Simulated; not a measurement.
Results of RPBE (PAW) for diamond-structure Si.

A relaxed, unreconstructed slab of the (110) face has 16 atoms, two equal faces of 21.407 Å² each and an energy of -10218.0580 eV. A bulk cell of 4 atoms with the same orientation and in-plane k mesh has -2555.6146 eV. Energies are extrapolated to zero smearing.

Settings: plane-wave cutoff 500 eV, 6×8×1 k mesh (along the axes of the cell as run), gaussian smearing 0.02 eV, scalar-relativistic PAW data made under PBE.

Worked out: γ = (E_slab − N E_bulk per atom)/2A = [-10218.0580 − 16 × (-2555.6146/4)]/(2 × 21.407) = 0.1028 eV/Å². With 16.022 J/m² per eV/Å² this is 1.65 J/m², or 2.20 eV per surface cell and face.

Note: the PAW data were made under another functional than the one run.
